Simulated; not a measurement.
Rock-salt BaSe was calculated with Hartree–Fock (plane waves, PAW).

Settings: plane-wave cutoff 460 eV, 8×8×8 k mesh, Fermi–Dirac smearing 0.01 eV, scalar-relativistic PAW data made under PBE.

Pressure at four volumes; x = ln(V/40.678 Å³). One pressure is withheld.

| V (Å³/atom) | x | P (GPa) |
|---|---|---|
| 38.644 | -0.0513 | 1.876 |
| 40.678 | 0.0000 | -0.020 |
| 41.695 | 0.0247 | -0.792 |
| 42.712 | 0.0488 | ? |

Question: Pass a parabola P(x) through the three rows shown, estimate the bulk modulus and its pressure derivative near zero pressure, and predict the withheld pressure.

Answer: Slopes between the rows: (-0.020 − (1.876))/(0.0000 − (-0.0513)) = -36.96 and (-0.792 − (-0.020))/(0.0247 − (0.0000)) = -31.26 GPa. Their difference over the span 0.0760 is c = 5.70/0.0760 = 75.0 GPa, so P(x) = 1.876 + (-36.96)(x − (-0.0513)) + 75.0 (x − (-0.0513))(x − (0.0000)). At the middle row B = −dP/dx = −[-36.96 + 75.0 × 0.0513] = 33.1 GPa, and B′ = dB/dP = 2c/B = 4.5. At x = 0.0488 the parabola gives -1.457 GPa; the run gives -1.467 GPa. The Birch–Murnaghan fit to the energies at all volumes has B0 = 33.1 GPa and B′ = 4.4.

Note: the cell is over a tenth larger than the published one: the level's own overestimate first of all, though another phase or state, or a fault of the published cell, is possible.

Spin–orbit coupling is not included.
